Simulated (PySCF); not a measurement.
Geometries of 4 isomers of C8H6, from PBE0-D3(BJ)/def2-SVP geometry optimisation, gas phase in PySCF 2.14.0. One conformer each, no zero-point energy, no frequencies.

Question: Which is lowest in electronic energy at this level?
A.
```xyz
14
angstrom
C      2.249    2.029    1.678
C      1.446    1.344    1.080
C      0.500    0.536    0.376
C     -0.024    0.967   -0.855
C     -0.944    0.179   -1.539
C     -1.353   -1.044   -1.008
C     -0.838   -1.479    0.214
C      0.082   -0.698    0.904
H      2.960    2.637    2.206
H      0.301    1.925   -1.265
H     -1.345    0.523   -2.495
H     -2.076   -1.660   -1.547
H     -1.157   -2.436    0.632
H      0.489   -1.033    1.860
```
B.
```xyz
14
angstrom
C      3.353    1.821    2.858
C      2.602    1.661    1.914
C      1.755    1.481    0.850
C      1.005    1.324   -0.096
C      0.104    1.135   -1.228
C     -0.728   -0.064   -1.123
C     -1.412   -1.058   -1.028
C     -2.231   -2.253   -0.914
H      4.016    1.963    3.691
H     -0.540    2.028   -1.325
H      0.700    1.097   -2.158
H     -1.698   -3.046   -0.366
H     -2.496   -2.650   -1.906
H     -3.168   -2.044   -0.374
```
C.
```xyz
14
angstrom
C      3.458    0.404    0.826
C      2.450   -0.213    0.542
C      1.297   -0.960    0.208
C      0.041   -0.449    0.125
C     -0.376    0.936    0.355
C     -1.716    0.995    0.164
C     -2.210   -0.344   -0.194
C     -1.165   -1.207   -0.219
H      4.345    0.956    1.078
H      1.445   -2.026    0.005
H      0.299    1.746    0.629
H     -2.344    1.882    0.257
H     -3.252   -0.585   -0.404
H     -1.185   -2.272   -0.447
```
D.
```xyz
14
angstrom
C     -1.311   -0.361    1.157
C     -0.329   -0.943    0.406
C      0.056    0.011   -0.621
C      0.999   -0.173   -1.575
C      1.999   -0.952   -2.223
C      1.755    0.263   -2.699
C     -0.761    1.199   -0.434
C     -1.578    0.967    0.636
H     -1.818   -0.812    2.011
H      0.102   -1.936    0.534
H      2.568   -1.877   -2.291
H      1.982    1.033   -3.434
H     -0.711    2.098   -1.048
H     -2.316    1.661    1.041
```

Answer: A. That is phenylacetylene (`C#Cc1ccccc1`), 34.9 kcal/mol below the next.

```csv
SMILES,atoms numbered as above,E (Eh),relative (kcal/mol),relative (kJ/mol),dipole (D)
C#Cc1ccccc1,[CH:1]#[C:2][c:3]1[cH:4][cH:5][cH:6][cH:7][cH:8]1,-307.81236,0.0,0.0,0.65
C#CC=C1C=CC=C1,[CH:1]#[C:2][CH:3]=[C:4]1[CH:5]=[CH:6][CH:7]=[CH:8]1,-307.75670,34.9,146.2,0.54
C1=CC(=C2C=C2)C=C1,[CH:1]1=[CH:2][C:3](=[C:4]2[CH:5]=[CH:6]2)[CH:7]=[CH:8]1,-307.74244,43.9,183.6,4.71
C#CC#CCC#CC,[CH:1]#[C:2][C:3]#[C:4][CH2:5][C:6]#[C:7][CH3:8],-307.67006,89.3,373.6,1.26
```

As drawn, the lowest has an aromatic ring, which the highest lacks.

Run times: 4 timed runs behind this (PBE0-D3(BJ)/def2-SVP geometry optimisation; inputs of 14 atoms) took 24 to 51 s of wall time each, on one thread of Arm Neoverse V2 or Intel Xeon Platinum 8488C (where recorded). Some hosts were shared with other jobs, which can slow a run.
